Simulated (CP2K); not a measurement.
**BSiH6O− (SMILES [BH3-]O[SiH3]) at PM3**

Aim: the energy difference between two shapes of BSiH6O− at PM3, from 2 runs. 

The results are computed with CP2K 2026.2.

5 further runs of the same task are left out: 2 that didn't finish, 3 set aside as unsound or not needed.

## Step 1: The molecule

BSiH6O− has 9 atoms, charge -1, and is taken as a singlet. As SMILES, `[BH3-]O[SiH3]`. Geometry: relaxed at GFN2-xTB.

Bond lengths: B1–O2 1.502 Å, O2–Si3 1.554 Å, B1–H4 1.219 Å, B1–H5 1.216 Å, B1–H6 1.219 Å, Si3–H7 1.484 Å, Si3–H8 1.488 Å, Si3–H9 1.489 Å. Some angles: B1–O2–Si3 141.2°, O2–B1–H4 109.2°, O2–B1–H5 107.3°, O2–B1–H6 109.2°, O2–Si3–H7 106.0°, O2–Si3–H8 116.7°, O2–Si3–H9 116.6°, H4–B1–H5 110.5°, H4–B1–H6 110.0°, H5–B1–H6 110.5°.

## Step 2: Energy and gradient at PM3

molecule.xyz reads:

```xyz
9

B     -0.667570     1.032230    -0.868430
O      0.417070     0.150870    -0.319530
Si     0.662910    -0.934770     0.764320
H     -1.572440     0.335800    -1.295160
H     -0.178010     1.691880    -1.764450
H     -1.082030     1.757900     0.019310
H      2.090500    -1.320000     0.639400
H     -0.126890    -2.190450     0.644590
H      0.456470    -0.523470     2.179950
```

job.inp reads:

```
&GLOBAL
  PROJECT_NAME job
  RUN_TYPE ENERGY_FORCE
  PRINT_LEVEL MEDIUM
&END GLOBAL

&FORCE_EVAL
  METHOD QUICKSTEP
  &DFT
    CHARGE -1
    &QS
      METHOD PM3
      EPS_DEFAULT 1.0E-10
      &SE
        &COULOMB
          CUTOFF [angstrom] 50
          RC_RANGE [angstrom] 0
        &END COULOMB
        &EXCHANGE
          CUTOFF [angstrom] 50
          RC_RANGE [angstrom] 0
        &END EXCHANGE
      &END SE
    &END QS
    &POISSON
      PERIODIC NONE
      POISSON_SOLVER ANALYTIC
    &END POISSON
    # self-consistent field
    &SCF
      SCF_GUESS ATOMIC
      EPS_SCF 1.0E-06
      MAX_SCF 150
      ADDED_MOS 8
      &DIAGONALIZATION
        ALGORITHM STANDARD
      &END DIAGONALIZATION
      &MIXING
        METHOD DIRECT_P_MIXING
        ALPHA 0.4
      &END MIXING
    &END SCF
    &PRINT
      &MOMENTS
        PERIODIC F
        REFERENCE COM
        MAX_MOMENT 1
      &END MOMENTS
      &MO ON
        ENERGIES T
        OCCUPATION_NUMBERS T
        NDIGITS 6
        &EACH
          QS_SCF 0
        &END EACH
        ADD_LAST NUMERIC
      &END MO
      &HIRSHFELD OFF
      &END HIRSHFELD
    &END PRINT
  &END DFT
  # structure
  &SUBSYS
    &CELL
      ABC 19.7 19.9 19.9
      PERIODIC NONE
    &END CELL
    &TOPOLOGY
      COORD_FILE_NAME molecule.xyz
      COORD_FILE_FORMAT XYZ
      &CENTER_COORDINATES
      &END CENTER_COORDINATES
    &END TOPOLOGY
  &END SUBSYS
  # extra output
  &PRINT
    &FORCES ON
    &END FORCES
  &END PRINT
&END FORCE_EVAL
```

On the command line:

```console
$ OMP_NUM_THREADS=1 cp2k.psmp job.inp > job.out
```

The log of the run:

```text
CP2K| version string:                                       CP2K version 2026.2
[...]
 GLOBAL| Method name                                                        CP2K
[...]
 GLOBAL| Run type                                                   ENERGY_FORCE
[...]
                             - Atoms:                                          9
[...]
                             - Spherical basis functions:                     18
[...]
 Number of electrons:                                                         20
[...]
     1 P_Mix/Diag. 0.40E+00    0.0     0.78449690       -15.0889651732 -1.51E+01
[...]
    18 DIIS/Diag.  0.13E-06    0.0     0.00000082       -19.0116151080 -8.00E-12
  *** SCF run converged in    18 steps ***
  Core-core repulsion energy [eV]:                            834.07267314195610
  Core Hamiltonian energy [eV]:                              -811.51950882972244
  Two-electron integral energy [eV]:                        -1079.77104149775460
  Electronic energy [eV]:                                   -1351.40502957859985
  Total energy [eV]:                                         -517.33235643664364
  Atomic reference energy [eV]:                               514.40378362536694
  Heat of formation [kcal/mol]:                               -67.53449874439305
[...]
 SE_DIPOLE| Moment [Debye]         -2.65801031       3.89755325      -3.22463170
 SE_DIPOLE| Derivative [a.u.]       0.00000000       0.00000000       0.00000000
 ENERGY| Total FORCE_EVAL ( QS ) energy [hartree]            -19.011615107991126
 FORCES| Atomic forces [hartree/bohr]
 FORCES|   Atom     x               y               z               |f|
 FORCES|      1  3.78950804E-03 -1.98095184E-02  2.01634615E-02   2.85191614E-02
 FORCES|      2  4.15590619E-03  6.35011476E-02 -7.03534747E-02   9.48645282E-02
 FORCES|      3 -6.90608499E-03 -3.81201893E-02  4.39538481E-02   5.85899617E-02
 FORCES|      4 -1.29322659E-03  7.56877540E-03 -1.31651943E-03   7.79050830E-03
 FORCES|      5 -3.65420617E-03 -6.31246690E-04  2.03444733E-03   4.22973652E-03
 FORCES|      6 -3.33716222E-03  1.53214471E-03 -6.90955977E-03   7.82471311E-03
 FORCES|      7  1.03292940E-02 -4.97588977E-03  1.49709822E-03   1.15626596E-02
 FORCES|      8 -3.34710302E-03 -9.63208680E-03  7.83026386E-04   1.02270878E-02
 FORCES|      9  2.63074733E-04  5.66863180E-04  1.01476724E-02   1.01668971E-02
 FORCES| Sum    -1.07552856E-16  5.34294831E-16 -1.94289029E-16
 FORCES| Total atomic force                                       5.78607647E-16
[...]
```

Wall time 1 s (1 thread of Intel Xeon Platinum 8488C (Sapphire Rapids), shared host); peak memory 0.19 GiB.

## Step 3: The distorted shape at the same level

molecule.xyz reads:

```xyz
9

B     -0.586902     1.038725    -0.853693
O      0.431205     0.153188    -0.250219
Si     0.656475    -1.004190     0.798598
H     -1.630163     0.347633    -1.313631
H     -0.295623     1.676624    -1.778252
H     -1.154577     1.771637    -0.015336
H      2.061700    -1.231348     0.623710
H     -0.085073    -2.179409     0.690948
H      0.519897    -0.523275     2.165987
```

molecule.inp reads:

```
&GLOBAL
  PROJECT molecule
  RUN_TYPE ENERGY_FORCE
  PRINT_LEVEL MEDIUM
&END GLOBAL
&FORCE_EVAL
  METHOD QS
  &DFT
    CHARGE -1
    &QS
      METHOD PM3
      EPS_DEFAULT 1.0E-10
      &SE
        &COULOMB
          CUTOFF [angstrom] 50
          RC_RANGE [angstrom] 0
        &END COULOMB
        &EXCHANGE
          CUTOFF [angstrom] 50
          RC_RANGE [angstrom] 0
        &END EXCHANGE
      &END SE
    &END QS
    &POISSON
      PERIODIC NONE
      POISSON_SOLVER ANALYTIC
    &END POISSON
    &SCF
      SCF_GUESS ATOMIC
      EPS_SCF 1.0E-06
      MAX_SCF 150
      ADDED_MOS 8
      &DIAGONALIZATION
        ALGORITHM STANDARD
      &END DIAGONALIZATION
      &MIXING
        METHOD DIRECT_P_MIXING
        ALPHA 0.4
      &END MIXING
    &END SCF
    &PRINT
      &MOMENTS
        PERIODIC F
        REFERENCE COM
        MAX_MOMENT 1
      &END MOMENTS
      &MO ON
        ENERGIES T
        OCCUPATION_NUMBERS T
        NDIGITS 6
        &EACH
          QS_SCF 0
        &END EACH
        ADD_LAST NUMERIC
      &END MO
      &HIRSHFELD OFF
      &END HIRSHFELD
    &END PRINT
  &END DFT
  &SUBSYS
    &CELL
      ABC 19.7 20 19.9
      PERIODIC NONE
    &END CELL
    &TOPOLOGY
      COORD_FILE_NAME molecule.xyz
      COORD_FILE_FORMAT XYZ
      &CENTER_COORDINATES
      &END CENTER_COORDINATES
    &END TOPOLOGY
  &END SUBSYS
  &PRINT
    &FORCES ON
    &END FORCES
  &END PRINT
&END FORCE_EVAL
```

On the command line:

```console
$ OMP_NUM_THREADS=1 cp2k.psmp -i molecule.inp -o molecule.out
```

The log of the run:

```text
CP2K| version string:                                       CP2K version 2026.2
[...]
 GLOBAL| Method name                                                        CP2K
[...]
 GLOBAL| Run type                                                   ENERGY_FORCE
[...]
                             - Atoms:                                          9
[...]
                             - Spherical basis functions:                     18
[...]
 Number of electrons:                                                         20
[...]
     1 P_Mix/Diag. 0.40E+00    0.0     0.79558389       -15.0782195144 -1.51E+01
[...]
    18 DIIS/Diag.  0.46E-06    0.0     0.00000083       -18.9986605933 -3.79E-12
  *** SCF run converged in    18 steps ***
  Core-core repulsion energy [eV]:                            833.77470292673740
  Core Hamiltonian energy [eV]:                              -811.28534854581176
  Two-electron integral energy [eV]:                        -1078.93840109178018
  Electronic energy [eV]:                                   -1350.75454909170207
  Total energy [eV]:                                         -516.97984616496444
  Atomic reference energy [eV]:                               514.40378362536694
  Heat of formation [kcal/mol]:                               -59.40541811903372
[...]
 SE_DIPOLE| Moment [Debye]         -3.00120474       4.50592957      -3.51043839
 SE_DIPOLE| Derivative [a.u.]       0.00000000       0.00000000       0.00000000
 ENERGY| Total FORCE_EVAL ( QS ) energy [hartree]            -18.998660593311133
 FORCES| Atomic forces [hartree/bohr]
 FORCES|   Atom     x               y               z               |f|
 FORCES|      1 -5.41023972E-02 -4.20738906E-02  3.44289876E-02   7.66983496E-02
 FORCES|      2  1.11758813E-02  5.79747823E-02 -6.06790447E-02   8.46635823E-02
 FORCES|      3 -8.31131200E-03 -2.54558269E-03  2.31923896E-02   2.47678185E-02
 FORCES|      4  2.27007226E-02  1.79195642E-02  8.00180416E-03   3.00077066E-02
 FORCES|      5  1.24777483E-02  1.15107817E-02 -1.53942581E-02   2.29167075E-02
 FORCES|      6  6.97263431E-03 -3.31665619E-03 -1.08659630E-02   1.33299283E-02
 FORCES|      7  2.34223138E-02 -1.32142672E-02  1.53190187E-03   2.69363763E-02
 FORCES|      8 -1.24280420E-02 -2.63259889E-02 -2.92553305E-04   2.91135623E-02
 FORCES|      9 -1.90754921E-03  7.12574021E-05  2.00767358E-02   2.01672790E-02
 FORCES| Sum     1.70002901E-16 -5.34294831E-16 -4.30211422E-16
 FORCES| Total atomic force                                       7.06720468E-16
[...]
```

Wall time 1 s (1 thread of Intel Xeon Platinum 8488C (Sapphire Rapids), shared host); peak memory 0.18 GiB.

## Step 4: Summary of results

Level: PM3.

| quantity | value |
| --- | --- |
| first shape: total energy | -19.01162 Eh |
| first shape: HOMO energy | -3.27 eV |
| first shape: LUMO energy | 5.25 eV |
| first shape: HOMO–LUMO gap | 8.52 eV |
| first shape: heat of formation at this unrelaxed shape | -67.5 kcal/mol |
| first shape: largest force on an atom | 4.878 eV/Å |
| distorted shape: total energy | -18.99866 Eh |
| distorted shape: HOMO energy | -2.91 eV |
| distorted shape: LUMO energy | 5.19 eV |
| distorted shape: HOMO–LUMO gap | 8.10 eV |
| distorted shape: heat of formation at this unrelaxed shape | -59.4 kcal/mol |
| distorted shape: largest force on an atom | 4.354 eV/Å |
| energy change with the atoms displaced | 0.353 eV |

With the atoms displaced the energy rises by 0.35 eV (34.0 kJ/mol). The first shape isn't relaxed at this level, so the change isn't measured from a minimum. The largest force (first shape) is 4.88 eV/Å: the shape isn't a stationary point for this species at this level.
